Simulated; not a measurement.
in.yaml

```yaml
crystal:
  periodic: [false, false, false]
  atoms:
    - {symbol: C, position_ang: [0.000000, 0.000000, 1.853700]}
    - {symbol: Ga, position_ang: [0.000000, 0.000000, -0.102300]}
    - {symbol: O, position_ang: [0.000000, 0.000000, -1.751400]}
basis:
  gaussian: {orbitals: cc-pVDZ}
total_charge: 1
correlation: {method: sc_nevpt2, electrons: valence, active_space: {window: {electrons: 2, orbitals: 2}, states: [{multiplicity: 1, weights: [1, 1]}], root: 5}}
```

```sh
$ dft run in.yaml --threads 1 --pin off --events-out ev --progress --plain --max-ram 2393MiB
```

**Question.** One thing in this input was set wrong on purpose, beside settings that are merely unusual. What is the gravest fault, and what does the program do?

**Answer.** Root beyond the states. How the run ends: refused.
```
Error: the active space averages no state 5, counted from zero
```

The calculation behind this (3 atoms in its input) lasted 0.03 s of wall time on one thread of Arm Neoverse V2. The host was shared, so the time is rough. The program was a development build.
